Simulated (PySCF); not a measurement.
Predicted microwave data (PySCF 2.14.0, PBE0-D3(BJ)/def2-SVP geometry optimisation, gas phase) for one isomer of C3H5NO:

```
Rotational constants : A = 15864, B = 2842, C = 2486 MHz
Dipole components    : |μa| = 3.14 D, |μb| = 0.10 D, |μc| = 0.06 D
Inertial defect      : -6.37 u·Å²
κ                    : -0.95
```

Problem. Which structure is it? (One computed conformer of each.)
A. `[CH3:1][O:2][C@@H:3]1[CH:4]=[N:5]1` with C1–O2–C3–C4 143°
B. `[CH2:1]=[CH:2][NH:3][CH:4]=[O:5]` with C1–C2–N3–C4 -179°, C2–N3–C4–O5 0° (N-vinylformamide)
C. `[CH3:1][C@H:2]([OH:3])[C:4]#[N:5]` with C1–C2–O3–H -61°
D. `[CH2:1]=[N:2][C:3]([CH3:4])=[O:5]` with C1–N2–C3–C4 -125°
E. `[H]/[N:1]=[CH:2]\[CH2:3][CH:4]=[O:5]` with N1–C2–C3–C4 -123°, C2–C3–C4–O5 129°
F. `[CH3:1][CH2:2][N:3]=[C:4]=[O:5]` with C1–C2–N3–C4 -7°

Solution. F. It is CCN=C=O, a near-prolate asymmetric top. The candidates at the same level (rigid rotor, commonest isotopes):

| SMILES | A (MHz) | B (MHz) | C (MHz) | μa (D) | μb (D) | μc (D) | Δ (u·Å²) | point group | rotor |
| --- | --- | --- | --- | --- | --- | --- | --- | --- | --- |
| C[C@H](O)C#N | 8672 | 4029 | 2998 | 3.05 | 1.18 | 0.40 | -15.17 | C1 | asymmetric top |
| CO[C@@H]1C=N1 | 17387 | 3720 | 3404 | 0.11 | 0.90 | 0.81 | -16.46 | C1 | near-prolate asymmetric top |
| C=NC(C)=O | 9561 | 4458 | 3304 | 1.02 | 2.05 | 1.24 | -13.25 | C1 | asymmetric top |
| C=CNC=O | 19930 | 2975 | 2588 | 1.78 | 2.79 | 0.00 | 0.00 | Cs | near-prolate asymmetric top |
| CCN=C=O | 15864 | 2842 | 2486 | 3.14 | 0.10 | 0.06 | -6.37 | near Cs | near-prolate asymmetric top |
| [H]/N=C\CC=O | 17819 | 2534 | 2470 | 0.11 | 1.77 | 0.93 | -23.22 | C1 | near-prolate asymmetric top |

`[H]/N=C\CC=O` has A 12 % too high; `C[C@H](O)C#N` has A 45 % too low; `CO[C@@H]1C=N1` has C 37 % too high; `C=NC(C)=O` has B 57 % too high; `C=CNC=O` has A 26 % too high. No structure here is proved a minimum.

Run times: 6 timed runs behind this (PBE0-D3(BJ)/def2-SVP geometry optimisation; inputs of 10 atoms) took 16 to 30 s of wall time each (median 21 s), on one thread of Arm Neoverse V1 (where recorded). Some hosts were shared with other jobs.
